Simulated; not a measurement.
in.yaml

```yaml
crystal:
  periodic: [false, false, false]
  atoms:
    - {symbol: Ti, position_ang: [-0.015433, -0.009008, 1.492464]}
    - {symbol: O, position_ang: [-0.016266, -0.025151, -0.243197]}
    - {symbol: H, position_ang: [0.031698, 0.034159, -1.249267]}
basis:
  gaussian: {orbitals: def2-SVP}
total_charge: 1
magnetization: {spin_polarized: false, initial_magnetization: 2}
hamiltonian: {xc: {name: r2SCAN}}
correlation: {method: bccd, electrons: valence}
```

```sh
$ dft run in.yaml --threads 1 --pin off --events-out ev --progress --plain --max-ram 2393MiB
```

Output:

```
531 factors; integrals over basis functions are off by at most 1.3e-3 eV
mean field evaluation 1: about -25141.1320 eV, gradient 1.1e2 eV
mean field evaluation 2: about -25141.1265 eV, gradient 1.1e2 eV
mean field evaluation 4: about -25125.0056 eV, gradient 7.8e1 eV
mean field evaluation 8: about -25163.5538 eV, gradient 9.2e0 eV
mean field evaluation 16: about -25164.6341 eV, gradient 1.4e0 eV
mean field evaluation 32: about -25164.6547 eV, gradient 1.3e-2 eV
mean field evaluation 64: about -25164.4061 eV, gradient 3.6e0 eV
mean field evaluation 96: about -25164.5003 eV, gradient 1.6e0 eV
mean field evaluation 128: about -25164.6548 eV, gradient 1.8e-2 eV
mean field evaluation 160: about -25164.6546 eV, gradient 1.7e-1 eV
...
cycle  17  -11.86146732 eV  change   -5.5e-4 eV  update   1.7e-4
cycle  18  -11.86179323 eV  change   -3.3e-4 eV  update   1.3e-4
cycle  19  -11.86155259 eV  change    2.4e-4 eV  update   8.4e-5
cycle  20  -11.86149597 eV  change    5.7e-5 eV  update   7.1e-5
cycle  21  -11.86176685 eV  change   -2.7e-4 eV  update   5.9e-5
cycle  22  -11.86159655 eV  change    1.7e-4 eV  update   4.8e-5
cycle  23  -11.86158103 eV  change    1.6e-5 eV  update   3.3e-5
cycle  24  -11.86158630 eV  change   -5.3e-6 eV  update   2.7e-5
cycle  25  -11.86158508 eV  change    1.2e-6 eV  update   2.3e-5
cycle  26  -11.86159868 eV  change   -1.4e-5 eV  update   2.0e-5
Total energy: -25140.34404669 eV, -923.8906029787 hartree
```

Ran on 1 thread of Arm Neoverse V2, shared host: 3 min wall, 0.21 GiB peak host memory.
